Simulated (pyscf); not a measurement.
Single points on ωB97X-D3(BJ)/def2-SVP structures (PySCF, gas phase).

SMILES: CCN([SiH3])CC
```xyz
19

C      0.4881    -1.4875     0.9253
C      0.7708    -0.1751     0.1896
N     -0.3077     0.2874    -0.6760
Si    -0.7244    -0.5980    -2.1077
C     -1.1798     1.3318    -0.1598
C     -2.1363     0.8932     0.9516
H      1.3443    -1.7773     1.5563
H      0.3104    -2.3065     0.2083
H     -0.4031    -1.4076     1.5658
H      1.6911    -0.2972    -0.4111
H      0.9903     0.6237     0.9199
H     -1.3321     0.3458    -3.0925
H      0.5296    -1.2000    -2.6513
H     -1.7046    -1.7184    -1.9175
H     -1.7670     1.7345    -1.0033
H     -0.5582     2.1728     0.2030
H     -1.5872     0.5754     1.8520
H     -2.7601     0.0477     0.6189
H     -2.8030     1.7214     1.2424
```
Charge 0, spin multiplicity 1.

What is the homolytic dissociation enthalpy (298 K, ωB97M-D3(BJ)/def2-TZVP) of the N–Si bond of H₃C–CH₂–N(SiH₃)–CH₂–CH₃ (SMILES CCN([SiH3])CC), to H₃C–CH₂–N•–CH₂–CH₃ + SiH₃•?

N–Si to H₃C–CH₂–N•–CH₂–CH₃ + SiH₃•: 87.9 kcal/mol. The 7 functionals that were run give +77.8 (r²SCAN) to +89.1 kcal/mol (ωB97X-D3(BJ)/def2-TZVP). Other isomers of H₃C–CH₂–N•–CH₂–CH₃ were not searched in full and may lie lower.
